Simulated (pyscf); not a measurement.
HO–SiH₃ (SMILES O[SiH3]) + SiH₃• (SMILES [SiH3]) → HO–SiH₂• (SMILES O[SiH2]) + SiH₄ (SMILES [SiH4]) (hydrogen abstraction; doublet surface; H–Si broken, H–Si formed). Structures and frequencies: ωB97X-D3(BJ)/def2-SVP in PySCF. MP2 and CC: frozen core, UHF for open shells. ΔMP2 is the change of the MP2 total energy from the triple- to the quadruple-zeta basis. Energies in kcal/mol from the separated reactants.

| level | barrier | reaction energy |
|---|---|---|
| PBE/def2-TZVP | ? | -0.5 |
| r²SCAN/def2-TZVP | 7.4 | +0.5 |
| PBE0-D3(BJ)/def2-TZVP | 6.7 | +0.4 |
| M06-2X/def2-TZVP | 11.1 | +1.3 |
| HF/def2-TZVP | 25.2 | +1.9 |
| CCSD(T)/def2-TZVPP | 13.0 | +1.3 |
| CCSD(T)/def2-TZVPP + ΔMP2(QZVPP) | ? | ? |

**Question.** Some entries are withheld; supply them.

**Answer.** 
- PBE/def2-TZVP, barrier: 5.1
- CCSD(T)/def2-TZVPP + ΔMP2(QZVPP), barrier: 12.5
- CCSD(T)/def2-TZVPP + ΔMP2(QZVPP), reaction energy: +1.2

Of the functionals in the table, M06-2X is closest to CCSD(T)/def2-TZVPP + ΔMP2(QZVPP) in the barrier (1.4 kcal/mol apart) and PBE least close (7.4 kcal/mol); that level has limits of its own. This is the saddle that the search found; another between the same sides may lie lower. The angle at the transferred H is 142°. The CCSD(T) − MP2 part came from the unnamed code, without density fitting, on the same reference.
